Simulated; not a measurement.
Geometry (Å), basis def2-TZVP:
```xyz
6

C     -0.97166    -0.65157    -0.00521
C      0.00621     0.49448     0.00506
H     -0.45337    -1.61396    -0.01586
H     -1.61079    -0.57064     0.87490
H     -1.61345    -0.55263    -0.88153
O      1.18379     0.45997     0.00292
```

Output of a run of the program:

```
Functional definition: PBE0
integrals: 0.02 GiB planned
643 factors; their error is unknown
mean field: 0.35 GiB planned
mean field evaluation 1: about -4160.6310 eV, gradient 3.4e1 eV
mean field evaluation 2: about -4158.1156 eV, gradient 4.3e1 eV
mean field evaluation 4: about -4165.1098 eV, gradient 1.6e0 eV
mean field evaluation 8: about -4165.1206 eV, gradient 4.1e-2 eV
mean field evaluation 16: about -4165.1240 eV, gradient 6.3e-5 eV
mean field -4165.12403238 eV, -153.0654849676 hartree, gradient 6.3e-5 eV, S^2 0.753423; 0 other end points of the search recorded, 0 dependent functions left out
the calculation of the forces begins
reference -4165.12405591 eV, -153.0654858323 hartree; 12, 11 occupied and 99, 100 virtual orbitals, 643 factors
relax step   1: F+E_penalty+E_count = -4165.12403238 eV  Δ(F+E_penalty+E_count) = +0.000e0 eV  max|allowed force component| = 2.871e-1 eV/Å  Δτ_max = 0.0000 Å  (33 SCF iters, accepted)
these checks for a lower state are left out or cut short: starts, cluster_reference, orbital_swaps, neighbouring_geometries, increment
integrals: 0.02 GiB planned
643 factors; their error is unknown
mean field: 0.35 GiB planned
mean field -4165.12522994 eV, -153.0655289769 hartree, gradient 1.0e-5 eV, S^2 0.753399; 0 other end points of the search recorded, 0 dependent functions left out
the calculation of the forces begins
reference -4165.12525349 eV, -153.0655298424 hartree; 12, 11 occupied and 99, 100 virtual orbitals, 643 factors
relax step   2: F+E_penalty+E_count = -4165.12522994 eV  Δ(F+E_penalty+E_count) = -1.198e-3 eV  max|allowed force component| = 1.028e-1 eV/Å  Δτ_max = 0.0040 Å  (37 SCF iters, accepted)
these checks for a lower state are left out or cut short: starts, cluster_reference, orbital_swaps, neighbouring_geometries, increment
integrals: 0.02 GiB planned
643 factors; their error is unknown
mean field: 0.35 GiB planned
mean field evaluation 32: about -4165.1255 eV, gradient 9.9e-6 eV
mean field -4165.12552956 eV, -153.0655399877 hartree, gradient 9.9e-6 eV, S^2 0.753389; 0 other end points of the search recorded, 0 dependent functions left out
the calculation of the forces begins
reference -4165.12555312 eV, -153.0655408537 hartree; 12, 11 occupied and 99, 100 virtual orbitals, 643 factors
relax step   3: F+E_penalty+E_count = -4165.12552956 eV  Δ(F+E_penalty+E_count) = -2.996e-4 eV  max|allowed force component| = 2.675e-2 eV/Å  Δτ_max = 0.0030 Å  (38 SCF iters, accepted)
these checks for a lower state are left out or cut short: starts, cluster_reference, orbital_swaps, neighbouring_geometries, increment
integrals: 0.02 GiB planned
643 factors; their error is unknown
mean field: 0.35 GiB planned
mean field -4165.12556758 eV, -153.0655413852 hartree, gradient 1.0e-5 eV, S^2 0.753389; 0 other end points of the search recorded, 0 dependent functions left out
the calculation of the forces begins
reference -4165.12559115 eV, -153.0655422513 hartree; 12, 11 occupied and 99, 100 virtual orbitals, 643 factors
relax step   4: F+E_penalty+E_count = -4165.12556758 eV  Δ(F+E_penalty+E_count) = -3.803e-5 eV  max|allowed force component| = 9.776e-3 eV/Å  Δτ_max = 0.0015 Å  (38 SCF iters, accepted)
these checks for a lower state are left out or cut short: starts, cluster_reference, orbital_swaps, neighbouring_geometries, increment
integrals: 0.02 GiB planned
643 factors; their error is unknown
mean field: 0.35 GiB planned
mean field -4165.12556916 eV, -153.0655414430 hartree, gradient 1.0e-5 eV, S^2 0.753389; 0 other end points of the search recorded, 0 dependent functions left out
the calculation of the forces begins
reference -4165.12559273 eV, -153.0655423092 hartree; 12, 11 occupied and 99, 100 virtual orbitals, 643 factors
relax step   5: F+E_penalty+E_count = -4165.12556916 eV  Δ(F+E_penalty+E_count) = -1.573e-6 eV  max|allowed force component| = 7.542e-3 eV/Å  Δτ_max = 0.0016 Å  (38 SCF iters, accepted)
these checks for a lower state are left out or cut short: starts, cluster_reference, orbital_swaps, neighbouring_geometries, increment
integrals: 0.02 GiB planned
643 factors; their error is unknown
mean field: 0.35 GiB planned
mean field -4165.12557214 eV, -153.0655415527 hartree, gradient 8.5e-5 eV, S^2 0.753389; 0 other end points of the search recorded, 0 dependent functions left out
the calculation of the forces begins
reference -4165.12559571 eV, -153.0655424190 hartree; 12, 11 occupied and 99, 100 virtual orbitals, 643 factors
relax step   6: F+E_penalty+E_count = -4165.12557214 eV  Δ(F+E_penalty+E_count) = -2.986e-6 eV  max|allowed force component| = 1.138e-3 eV/Å  Δτ_max = 0.0005 Å  (26 SCF iters, accepted)
integrals: 0.02 GiB planned
643 factors; their error is unknown
mean field: 0.35 GiB planned
mean field evaluation 64: about -4165.1220 eV, gradient 1.2e-1 eV
mean field -4165.12557214 eV, -153.0655415527 hartree, gradient 8.5e-5 eV, S^2 0.753389; 1 other end points of the search recorded, 0 dependent functions left out
the calculation of the forces begins
reference -4165.12559571 eV, -153.0655424190 hartree; 12, 11 occupied and 99, 100 virtual orbitals, 643 factors
Total energy: -4165.12559571 eV, -153.0655424190 hartree
Atom 0 at    -0.968321    -0.650864    -0.005207 Å, force     0.000542    -0.000040    -0.000001 eV/Å
Atom 1 at     0.004138     0.487286     0.004991 Å, force    -0.001138     0.000615     0.000008 eV/Å
Atom 2 at    -0.453457    -1.615841    -0.015884 Å, force    -0.000082    -0.000194    -0.000002 eV/Å
Atom 3 at    -1.609140    -0.567600     0.874671 Å, force     0.000362     0.000156     0.000144 eV/Å
Atom 4 at    -1.611801    -0.549592    -0.881246 Å, force     0.000361     0.000159    -0.000142 eV/Å
Atom 5 at     1.179314     0.462263     0.002953 Å, force    -0.000046    -0.000694    -0.000007 eV/Å
Dipole moment:    -0.448745    -0.294198    -0.002337 e Å
```

### Question
Write an input that produces this run.

### Answer
Several could match; the one computed here: 
Input:
```yaml
crystal:
  periodic: [false, false, false]
  atoms:
    - {symbol: C, position_ang: [-0.97165697, -0.65156654, -0.00520927]}
    - {symbol: C, position_ang: [0.00620844, 0.49447777, 0.00506174]}
    - {symbol: H, position_ang: [-0.45337239, -1.61395950, -0.01586483]}
    - {symbol: H, position_ang: [-1.61078508, -0.57064172, 0.87489567]}
    - {symbol: H, position_ang: [-1.61344761, -0.55262858, -0.88152790]}
    - {symbol: O, position_ang: [1.18378704, 0.45997030, 0.00292278]}
basis:
  gaussian:
    orbitals: def2-TZVP
hamiltonian:
  xc: {name: PBE0}
magnetization: {spin_polarized: true, initial_magnetization: 1}
relax: {f_tol: 0.003, max_steps: 100}
```
